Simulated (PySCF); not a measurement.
Static response to an electric field

C₄H₁₁OP.
Cartesian coordinates in Å at the GFN2-xTB level; atoms count from 1:
```xyz
17
C4H11OP angstrom
C     -2.0262    1.2899   -0.3115
O     -0.8311    0.5645   -0.2124
C     -0.9468   -0.7958   -0.5610
C      0.3855   -1.4215   -0.1780
P      0.9623   -0.4939    1.3437
C      2.0885    0.7501    0.5680
H     -2.8122    0.8486    0.3130
H     -1.8126    2.2986    0.0361
H     -2.3791    1.3269   -1.3497
H     -1.7663   -1.2567    0.0104
H     -1.1731   -0.9036   -1.6330
H      1.1176   -1.3144   -0.9805
H      0.2656   -2.4798    0.0560
H      1.9977   -1.4114    1.6071
H      2.7034    1.1886    1.3524
H      1.4889    1.5324    0.1105
H      2.7310    0.2896   -0.1809
```

Level: PBE0/def2-SVPD (PySCF), static field, nuclei fixed, core orbitals frozen in the response. The polarisability tensor in these axes (au):

```
x   87.88 -0.38  6.90
y   -0.38 81.78  0.10
z    6.90  0.10 76.96
```

Diagonalise the tensor; give its mean and Δα, where Δα² is half the sum of the squared differences of the eigenvalues.

Principal values 73.61, 81.78 and 91.22 au; mean 82.21 au = 12.18 Å³ = 13.55 × 10⁻⁴⁰ C²·m²/J; Δα = 15.26 au (19 % of the mean).

What is the dipole moment, and where does it point?

(-0.95, -0.11, -1.65) D, 1.90 D in size, pointing from the negative to the positive side. Measured along this direction, the outermost atoms are H15 at the negative end and H9 at the positive end.

Form Σ f/ω² (atomic units) for the 8 lowest TDDFT singlets, given as eV and f, and set it beside the mean polarisability, which is this sum over all singlets: 6.12, 0.0131; 6.26, 0.0757; 6.55, 0.0381; 7.01, 0.0916; 7.17, 0.0673; 7.26, 0.0137; 7.31, 0.0259; 7.64, 0.0279.

They add up to 5.60 au, 6.8 % of the 82.21 au; the largest single term is 1.43 au, from the state at 6.26 eV. Terms in order: 0.26, 1.43, 0.66, 1.38, 0.97, 0.19, 0.36, 0.35 au. Higher excitations give the rest. The strengths listed sum to 0.353.

In a dilute gas of rigid molecules at 250 K, how does the orientational term μ²/3kT compare with the electronic polarisability?

In Gaussian units μ²/3kT = 34.92 Å³ against 12.18 Å³, a ratio of 2.87; the Debye molar polarisation (4π/3)N_A(α + μ²/3kT) is 118.8 cm³/mol, leaving out the vibrational part.

Directions of the eigenvectors, and the extent of the frame along each?

Largest value along (0.90, -0.03, 0.44), where the nuclei span 5.75 Å; middle along (0.02, 1.00, 0.04), 4.74 Å; least along (-0.44, -0.03, 0.90), 2.84 Å. The response follows the extents in order.

Isolated species at its GFN2-xTB geometry (one conformer only).

The TDDFT PBE0/def2-SVPD run behind this (17 atoms in its input) took 88 s on one thread (processor not recorded).
